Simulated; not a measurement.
Coupled-cluster diagnostics for C4H2⁺.

Geometry of the doublet (PBE-D4/def2-TZVP):

```csv
atom,x (Å),y (Å),z (Å)
C1,-1.034,-0.089,-0.497
C2,-0.284,-0.356,0.655
C3,1.034,0.089,0.497
C4,0.284,0.355,-0.655
H5,2.009,0.173,0.965
H6,-2.009,-0.172,-0.965
```

Correlated methods freeze 4 core orbitals. Another isomer (doublet) lies 0.76 eV lower at PBE0-D4/def2-TZVP; other spin states weren't run for this one.

Task: Estimate the CCSD(T) correlation energy, the shares of MP2 and (T), T1 and the reference's ⟨S²⟩ for: charge 1, doublet, own geometry in def2-TZVPP; and the rough time on 4 threads of Arm Neoverse V2 on a shared host.

Result: 
```json
{"state": "charge 1, doublet, own geometry", "basis": "def2-TZVPP", "correlation (eV)": "-16.498", "MP2 share (%)": "90.8", "(T) share (%)": "5.8", "T1": "0.030", "⟨S²⟩ (pure)": "0.88 (0.75)", "wall time": "27 s", "remarks": "spin-contaminated (⟨S²⟩ 0.88)"}
```
Customary marks for T1 are 0.02 (closed shells), 0.045 (open shells) and about 0.05 (3d metals). T1 exceeds 0.02 in 1 of 1 rows and 0.045 in 0; the higher it lies, the less the single-reference result can be trusted.
